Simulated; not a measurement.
The input, for the program:

```yaml
crystal:
  periodic: [false, false, false]
  atoms:
    - {symbol: Al, position_ang: [0.000000, -0.773386, 0.000000]}
    - {symbol: Cl, position_ang: [0.000000, 0.294293, -1.811338]}
    - {symbol: Cl, position_ang: [0.000000, 0.294293, 1.811338]}
basis:
  gaussian: {orbitals: cc-pVDZ}
magnetization: {spin_polarized: false, initial_magnetization: 3}
correlation: {method: ccsdt_q, electrons: outside_noble_gas}
```

```sh
$ dft run in.yaml --threads 1 --pin off --events-out ev --progress --plain --max-ram 2393MiB
```

Output:

```
1034 factors; integrals over basis functions are off by at most 2.1e-7 eV
mean field evaluation 1: about -31585.9473 eV, gradient 8.5e0 eV
mean field evaluation 2: about -31585.9538 eV, gradient 8.5e0 eV
mean field evaluation 4: about -31586.9430 eV, gradient 9.9e-1 eV
mean field evaluation 8: about -31586.9546 eV, gradient 1.2e-3 eV
mean field evaluation 16: about -31586.9546 eV, gradient 9.7e-4 eV
mean field evaluation 32: about -31587.5993 eV, gradient 2.4e-1 eV
mean field evaluation 64: about -31586.9546 eV, gradient 3.5e-6 eV
mean field evaluation 96: about -31586.4720 eV, gradient 1.3e-6 eV
mean field evaluation 128: about -31586.2796 eV, gradient 3.3e-1 eV
mean field evaluation 160: about -31587.5439 eV, gradient 1.8e0 eV
...
mean field evaluation 1056: about -31583.7424 eV, gradient 1.0e-1 eV
mean field evaluation 1088: about -31586.8680 eV, gradient 1.1e-1 eV
mean field evaluation 1120: about -31584.2249 eV, gradient 1.8e-4 eV
mean field evaluation 1152: about -31584.0071 eV, gradient 1.4e-2 eV
mean field evaluation 1184: about -31583.6637 eV, gradient 2.4e-2 eV
mean field -31587.66993255 eV, -1160.8254591294 hartree, gradient 2.4e-6 eV, S^2 3.750000; 28 other end points of the search recorded, 0 dependent functions left out
mean field evaluation 1216: about -31587.2041 eV, gradient 5.1e-1 eV
mean field evaluation 1248: about -31587.8070 eV, gradient 4.8e-3 eV
mean field evaluation 1280: about -31587.8077 eV, gradient 7.4e-4 eV
mean field evaluation 1312: about -31587.0603 eV, gradient 6.2e-1 eV
determinant -31587.66993255 eV, -1160.8254591294 hartree, with singles and doubles -31596.23705126 eV, -1161.1402949351 hartree
determinant -31587.59198735 eV, -1160.8225946963 hartree, with singles and doubles -31596.20438506 eV, -1161.1390944746 hartree
determinant -31586.95463287 eV, -1160.7991723513 hartree, with singles and doubles -31596.26265262 eV, -1161.1412357677 hartree
determinant -31586.86815076 eV, -1160.7959941923 hartree, with singles and doubles -31596.20505673 eV, -1161.1391191578 hartree
determinant -31586.47202060 eV, -1160.7814366775 hartree, with singles and doubles -31595.82736204 eV, -1161.1252391341 hartree
determinant -31586.26135749 eV, -1160.7736949510 hartree, with singles and doubles -31595.62489109 eV, -1161.1177984638 hartree
determinant -31586.15639606 eV, -1160.7698376895 hartree, with singles and doubles -31595.02570965 eV, -1161.0957789521 hartree
determinant -31585.71519619 eV, -1160.7536238934 hartree, with singles and doubles -31595.04730576 eV, -1161.0965725944 hartree
determinant -31585.12377634 eV, -1160.7318896146 hartree, with singles and doubles -31594.01806841 eV, -1161.0587488194 hartree
determinant -31584.94061006 eV, -1160.7251583779 hartree, with singles and doubles -31593.81986389 eV, -1161.0514649376 hartree
determinant -31584.62487842 eV, -1160.7135554543 hartree, with singles and doubles -31593.43365103 eV, -1161.0372718770 hartree
determinant -31584.55446731 eV, -1160.7109678937 hartree, with singles and doubles -31594.05866804 eV, -1161.0602408285 hartree
determinant -31584.22493925 eV, -1160.6988579609 hartree, with singles and doubles -31593.62195505 eV, -1161.0441919221 hartree
determinant -31587.66993255 eV, -1160.8254591294 hartree, with singles and doubles -31596.25751927 eV, -1161.1410471207 hartree
determinant -31587.59198735 eV, -1160.8225946963 hartree, with singles and doubles -31596.25533795 eV, -1161.1409669588 hartree
determinant -31586.95463287 eV, -1160.7991723513 hartree, with singles and doubles -31596.26917602 eV, -1161.1414754983 hartree
determinant -31586.86815076 eV, -1160.7959941923 hartree, with singles and doubles -31596.21285791 eV, -1161.1394058458 hartree
determinant -31586.47202060 eV, -1160.7814366775 hartree, with singles and doubles -31595.84066306 eV, -1161.1257279376 hartree
mean field evaluation 1344: about -31586.9546 eV, gradient 6.6e-4 eV
15 core orbitals not correlated: weight in the atoms' cores, before any rotation towards them, 1.000 or more for the frozen orbitals, at most 0.000 for the correlated occupied ones
reference -31586.95463287 eV, -1160.7991723513 hartree; 10, 7 occupied and 29, 32 virtual orbitals, 1034 factors
second order -8.44794907 eV of doubles, -0.13737273 eV of singles
Error: under a level shift the run must finish in double precision, so it needs 2.35 GiB of memory by its plan, which may be too low or too high, and 2.33 GiB are given
refused for memory
```

The run gave no result to rely on (out of memory).

Ran on 1 thread of Intel Xeon 6975P-C, shared host: 52 s wall, 1.4 GiB peak host memory.
